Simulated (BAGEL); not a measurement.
**SiH3Cl (chlorosilane) at FCI/STO-3G (density fitting with qzvpp-jkfit)**

Aim: the energy change on altering one bond length of SiH3Cl (chlorosilane) at FCI/STO-3G (density fitting with qzvpp-jkfit), from 2 runs. 

Program for the calculation: BAGEL 1.2.2.

19 further runs of the same task are left out: 4 that didn't finish, 15 set aside as unsound or not needed.

**1. The structure to begin with**

SiH3Cl has 5 atoms, charge 0, and is taken as a singlet. SMILES: `[SiH3]Cl`. The shape is that of a PBE0-D4/def2-TZVP optimisation.

Bond lengths: Si1–Cl2 2.054 Å, Si1–H3 1.481 Å, Si1–H4 1.481 Å, Si1–H5 1.481 Å. Angles: Cl2–Si1–H3 108.5°, Cl2–Si1–H4 108.5°, Cl2–Si1–H5 108.5°, H3–Si1–H4 110.4°, H3–Si1–H5 110.4°, H4–Si1–H5 110.4°.

**2. The energy at FCI/STO-3G (density fitting with qzvpp-jkfit)**

Input file job.json:

```json
{ "bagel": [

{
  "title": "molecule",
  "basis": "sto-3g",
  "df_basis": "qzvpp-jkfit",
  "angstrom": true,
  "geometry": [
    { "atom": "Si", "xyz": [   -0.112000,    0.018600,   -0.030900 ] },
    { "atom": "Cl", "xyz": [    1.838300,   -0.513500,    0.329900 ] },
    { "atom": "H", "xyz": [   -0.950900,   -0.488300,    1.079100 ] },
    { "atom": "H", "xyz": [   -0.534700,   -0.585700,   -1.314900 ] },
    { "atom": "H", "xyz": [   -0.190800,    1.495400,   -0.104700 ] }
  ]
},
{ "title": "hf", "charge": 0 },
{ "title": "fci", "nstate": 1, "charge": 0, "ncore": 10 }

]}
```

On the command line:

```sh
$ BAGEL_NUM_THREADS=1 BAGEL job.json > job.out
```

Standard output:

```text
* using 1 threads per process

  ===============================================================
  ===============================================================

  *** Geometry ***

  { "atom" : "Si", "xyz" : [     -0.211649,      0.035149,     -0.058393 ] },
  { "atom" : "Cl", "xyz" : [      3.473884,     -0.970374,      0.623421 ] },
  { "atom" : "H", "xyz" : [     -1.796941,     -0.922753,      2.039203 ] },
  { "atom" : "H", "xyz" : [     -1.010437,     -1.106813,     -2.484801 ] },
  { "atom" : "H", "xyz" : [     -0.360560,      2.825896,     -0.197854 ] },

  Number of auxiliary basis functions:      310

  Since a DF basis is specified, we compute 2- and 3-index integrals:
    o Being stored without compression. Storage requirement is 0.001 GB

  Number of basis functions:       21
  Number of electrons      :       34

    * METHOD: MOLECULE                             0.06

  *** RHF ***

  === Nuclear Repulsion ===
    86.3372182166

      * DIIS with orbital gradients will be used.

  === RHF iteration (sto-3g) ===
      0       -741.94097377          0.01117753           0.00
      1       -741.97191780          0.00177149           0.00
      2       -741.97263842          0.00041792           0.00
      3       -741.97269725          0.00003936           0.00
      4       -741.97269787          0.00000480           0.00
      5       -741.97269788          0.00000042           0.00
      6       -741.97269788          0.00000004           0.00
      7       -741.97269788          0.00000000           0.00
    * SCF iteration converged.

    * Permanent dipole moment:
           (    1.061434,    -0.289637,     0.196422) a.u.

    * METHOD: HF                                   0.09

  ---------------------------
        FCI calculation
  ---------------------------

  Performs exactly the same way as Knowles & Handy 1984 CPL

  o alpha-beta strings
      length:           660
  o size of the space
      determinant space:  108900
      spin-adapted space: 32670

  o single displacement lists (alpha)
      length:         11550
  o single displacement lists (beta)
      length:         11550

     guess   0:   closed 1111111....          open ...........

  === FCI iteration ===

      0  0      -741.97269788     9.04e-04      0.14
      1  0      -742.03446368     3.00e-04      0.14
      2  0      -742.03879893     1.09e-04      0.13
      3  0      -742.03929711     3.55e-05      0.13
      4  0      -742.03934205     1.23e-05      0.13
      5  0      -742.03934673     3.98e-06      0.14
      6  0      -742.03934720     1.23e-06      0.13
      7  0      -742.03934724     3.70e-07      0.14
      8  0      -742.03934724     1.13e-07      0.13
      9  0      -742.03934724     3.36e-08      0.14
     10  0      -742.03934724     1.13e-08      0.13
     11  0      -742.03934724     3.48e-09      0.14
     12  0      -742.03934724     1.05e-09      0.14
     13  0      -742.03934724     3.18e-10      0.13
     14  0      -742.03934724     1.02e-10      0.14
     15  0 *    -742.03934724     3.46e-11      0.13

     * ci vector, state   0, <S^2> = -0.0000
       2222222....    -0.9742898112
       2222.222...     0.0703645442
       22.2222...2     0.0545458291
       222.222..2.     0.0545264240

    * METHOD: FCI                                  2.20

  ===============================================================
```

It took 2.5 s on 1 thread of Arm Neoverse V1, shared host; peak memory 0.18 GiB.

**3. The distorted shape, same level**

Input file calc.json:

```json
{ "bagel": [

{
  "title": "molecule",
  "basis": "sto-3g",
  "df_basis": "qzvpp-jkfit",
  "angstrom": "true",
  "geometry": [
    { "atom": "Si", "xyz": [   -0.017442,   -1.753530,    0.057658 ] },
    { "atom": "Cl", "xyz": [    1.932858,   -2.285630,    0.418458 ] },
    { "atom": "H", "xyz": [   -0.856342,   -2.260430,    1.167658 ] },
    { "atom": "H", "xyz": [   -0.440142,   -2.357830,   -1.226342 ] },
    { "atom": "H", "xyz": [   -0.190800,    1.495400,   -0.104700 ] }
  ]
},
{
  "title": "hf"
},
{
  "title": "fci",
  "nstate": 1,
  "ncore": 10
}

]}
```

On the command line:

```sh
$ BAGEL_NUM_THREADS=1 BAGEL calc.json > calc.out
```

Standard output:

```text
* using 1 threads per process

  ===============================================================
  ===============================================================

  *** Geometry ***

  { "atom" : "Si", "xyz" : [     -0.032961,     -3.313691,      0.108958 ] },
  { "atom" : "Cl", "xyz" : [      3.652572,     -4.319215,      0.790771 ] },
  { "atom" : "H", "xyz" : [     -1.618252,     -4.271594,      2.206554 ] },
  { "atom" : "H", "xyz" : [     -0.831748,     -4.455653,     -2.317451 ] },
  { "atom" : "H", "xyz" : [     -0.360560,      2.825896,     -0.197854 ] },

  Number of auxiliary basis functions:      310

  Since a DF basis is specified, we compute 2- and 3-index integrals:
    o Being stored without compression. Storage requirement is 0.001 GB

  Number of basis functions:       21
  Number of electrons      :       34

    * METHOD: MOLECULE                             0.06

  *** RHF ***

  === Nuclear Repulsion ===
    82.3809961445

      * DIIS with orbital gradients will be used.

  === RHF iteration (sto-3g) ===
      0       -741.40589326          0.02029960           0.00
      1       -741.37094563          0.02138310           0.00
      2       -741.63397260          0.00434923           0.00
      3       -741.63752616          0.00221096           0.00
      4       -741.63853016          0.00080300           0.00
      5       -741.63865721          0.00032067           0.00
      6       -741.63868173          0.00001103           0.00
      7       -741.63868176          0.00000127           0.00
      8       -741.63868176          0.00000013           0.00
      9       -741.63868176          0.00000003           0.00
     10       -741.63868176          0.00000000           0.00
    * SCF iteration converged.

    * Permanent dipole moment:
           (    0.979074,     0.154356,     0.164032) a.u.

    * METHOD: HF                                   0.10

  ---------------------------
        FCI calculation
  ---------------------------

  Performs exactly the same way as Knowles & Handy 1984 CPL

  o alpha-beta strings
      length:           660
  o size of the space
      determinant space:  108900
      spin-adapted space: 32670

  o single displacement lists (alpha)
      length:         11550
  o single displacement lists (beta)
      length:         11550

     guess   0:   closed 1111111....          open ...........

  === FCI iteration ===

      0  0      -741.63868176     1.06e-03      0.14
      1  0      -741.82500067     6.60e-04      0.13
      2  0      -741.85679637     2.99e-04      0.13
      3  0      -741.86317680     1.17e-04      0.13
      4  0      -741.86393901     4.50e-05      0.13
      5  0      -741.86404311     1.86e-05      0.13
      6  0      -741.86405995     7.53e-06      0.13
      7  0      -741.86406279     3.13e-06      0.13
      8  0      -741.86406325     1.35e-06      0.13
      9  0      -741.86406333     6.06e-07      0.13
     10  0      -741.86406335     2.40e-07      0.14
     11  0      -741.86406335     9.58e-08      0.13
     12  0      -741.86406335     3.93e-08      0.13
     13  0      -741.86406335     1.62e-08      0.13
     14  0      -741.86406335     6.35e-09      0.13
     15  0      -741.86406335     2.32e-09      0.13
     16  0      -741.86406335     8.88e-10      0.13
     17  0      -741.86406335     3.19e-10      0.13
     18  0      -741.86406335     1.12e-10      0.14
     19  0 *    -741.86406335     4.31e-11      0.13

     * ci vector, state   0, <S^2> = -0.0000
       2222222....     0.7620231698
       222222.2...    -0.6013334820
       222222ab...     0.0563381676
       222222ba...     0.0563381676

    * METHOD: FCI                                  2.72

  ===============================================================
```

It took 3 s on 1 thread of Arm Neoverse V1, shared host; peak memory 0.18 GiB.

**4. Outcome**

At FCI/STO-3G (density fitting with qzvpp-jkfit), 10 core orbitals frozen:

| quantity | value |
| --- | --- |
| first shape: total energy | -742.03935 Eh |
| distorted shape: total energy | -741.86406 Eh |
| energy change with the Si1–H5 bond stretched from 1.481 to 3.258 Å | 4.770 eV |

With the Si1–H5 bond stretched from 1.481 to 3.258 Å the energy rises by 4.77 eV (110 kcal/mol). The first shape isn't relaxed at this level, so the change isn't measured from a minimum. The minimal basis adds a large error of its own.
